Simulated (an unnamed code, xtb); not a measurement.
PBE-D3(BJ) against CCSD(T) for CHO, multiplicity 2. Each level is taken at its own relaxed geometries (xtb for GFN1-xTB, GFN2-xTB; the unnamed code for the rest; where no basis is named, def2-TZVP; correlated levels with the program's default frozen cores; DFT functionals carry a dispersion term only where D3 is named; B3LYP without a tag has the VWN-RPA local term).

The structure compared is the lowest at CCSD(T) among those that both levels reach and that pass the checks made (modes over 15 cm⁻¹, clear bonding, no singlet with degenerate open orbitals and, where defined, T1 under 0.022 for singlets or 0.03 for open shells and <S²> within 0.1 of the pure value). Its geometry at PBE-D3(BJ):

```xyz
3

C     -0.0173     0.3616     0.0274
O      1.0325    -0.1814    -0.0016
H     -1.0151    -0.1802    -0.0259
```
Charge 0, spin multiplicity 2.

```csv
quantity,GFN1-xTB,GFN2-xTB,B3LYP/6-31G*,HF,PBE-D3(BJ),MP2/6-31G*,MP2,CCSD(T)
mean C–H bond (Å),1.107,1.098,1.128,1.108,1.137,1.123,1.120,[?]
mean O–C bond (Å),1.180,1.180,1.183,1.150,1.182,1.192,1.181,[?]
highest mode (cm⁻¹),2800,2754,2661,2854,2557,2749,2746,[?]
harmonic zero-point energy (kcal/mol),8.43,8.22,8.20,8.86,7.86,8.44,8.28,[?]
```

**Question.** Estimate the withheld CCSD(T) values from the levels shown.

**Answer.** 
- mean C–H bond (Å), CCSD(T): 1.124
- mean O–C bond (Å), CCSD(T): 1.181
- highest mode (cm⁻¹), CCSD(T): 2683
- harmonic zero-point energy (kcal/mol), CCSD(T): 8.14

PBE-D3(BJ) − CCSD(T): mean C–H bond (Å) +0.013; mean O–C bond (Å) +0.001; highest mode (cm⁻¹) -126; harmonic zero-point energy (kcal/mol) -0.28.

The ab initio and DFT runs are unrestricted. Only some starts were tried; other isomers or loose complexes may lie lower. Modes are matched by rank, not by symmetry. 

CCSD(T) is a level with limits of its own, so these are differences from it and not errors. Differences are taken before rounding.
Like structures have the same bonds, angles within 12° and torsions within 30°; open shells and d-metal species must also agree within 0.045 Å and 12 % in the top mode, and such a diatomic may not be both longer by over 0.015 Å and stiffer by over 3 % at one level, to screen out the grossest mismatches of electronic state.
GFN1-xTB, GFN2-xTB: This xTB method has no spin polarisation; the multiplicity only sets the occupations.
Bonds are judged by distance (1.2 times the sum of covalent radii, 1.32 for bridging hydrogen, 1.5 where pieces are held stiffly; atoms across a flat four-ring of two O, N, S or halogen bridges, and doubly bridged s-block atoms, are not joined).
